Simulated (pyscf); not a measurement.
F–GeH: (SMILES [F][GeH]) [singlet] + H₂O (SMILES O) → HO–Ge:–F (SMILES [OH][Ge][F]) [singlet] + H₂ (SMILES [H][H]), a four-centre exchange (singlet surface; Ge–H, H–O broken, Ge–O, H–H formed). PySCF, gas phase, ωB97X-D3(BJ)/def2-SVP geometries. Energies in eV from the separated reactants.

Small-basis levels: PySCF, no dispersion term, spherical d functions. AM1 to PM7: differences of heats of formation from MOPAC, which are fitted to 298 K values and so differ in kind from electronic energies by zero-point and thermal terms. GFN2-xTB: tblite. Cost: rough CPU time at the saddle relative to B3LYP/6-31G*+LANL2DZ, from one job on a shared machine.

```json
[
 {"level": "HF/STO-3G", "barrier": "1.17", "reaction energy": "-1.22", "cost": "0.09"},
 {"level": "HF/6-31G*+LANL2DZ", "barrier": "1.05", "reaction energy": "-1.12", "cost": "0.1"},
 {"level": "BP86/6-31G*+LANL2DZ", "barrier": "-0.01", "reaction energy": "-1.43", "cost": "1"},
 {"level": "B3LYP/STO-3G", "barrier": "-0.18", "reaction energy": "-2.00", "cost": "1.0"},
 {"level": "B3LYP/3-21G", "barrier": "-0.67", "reaction energy": "-2.20", "cost": "1"},
 {"level": "M06-2X/6-31G*+LANL2DZ", "barrier": "0.14", "reaction energy": "-1.45", "cost": "2"},
 {"level": "B3LYP/6-311+G**+LANL2DZ", "barrier": "0.46", "reaction energy": "-0.94", "cost": "2"},
 {"level": "PBE/def2-SVP", "barrier": "-0.25", "reaction energy": "-1.26", "cost": "3"},
 {"level": "B3LYP/def2-SVP", "barrier": "0.07", "reaction energy": "-1.20", "cost": "2"},
  {"level": "GFN2-xTB", "barrier": "0.16", "reaction energy": "-1.31", "cost": "–"},
  {"level": "PM3", "barrier": "-1.24", "reaction energy": "-3.80", "cost": "–"},
  {"level": "PM7", "barrier": "-1.39", "reaction energy": "-3.49", "cost": "–"},
 {"level": "ωB97M-D3(BJ)/def2-TZVP", "barrier": "0.25", "reaction energy": "-1.15", "cost": "–"}
]
```

Against the last row the barrier runs from -1.65 (PM7) to +0.92 eV (HF/STO-3G). At BP86/6-31G*+LANL2DZ, B3LYP/STO-3G, B3LYP/3-21G, PBE/def2-SVP, PM3, PM7 this geometry lies under the separated reactants. That alone doesn't rule out a barrier from the adduct. The entries are single points on the ωB97X-D3(BJ)/def2-SVP saddle, not on each level's own. ωB97M-D3(BJ)/def2-TZVP has limits of its own. On the reactant side the descent ends in an adduct with a Ge–O contact, 0.71 eV under the separated species and 0.93 eV under the saddle at ωB97X-D3(BJ)/def2-TZVP. What is counted as formed (Ge–O) is already present as a longer contact in the reactant adduct; forming that adduct is a step of its own. At the saddle there is also a short Ge–H contact that neither side keeps. This is the saddle that the search found; another between the same sides may lie lower. In the def2 sets elements up to Kr have no core potential.
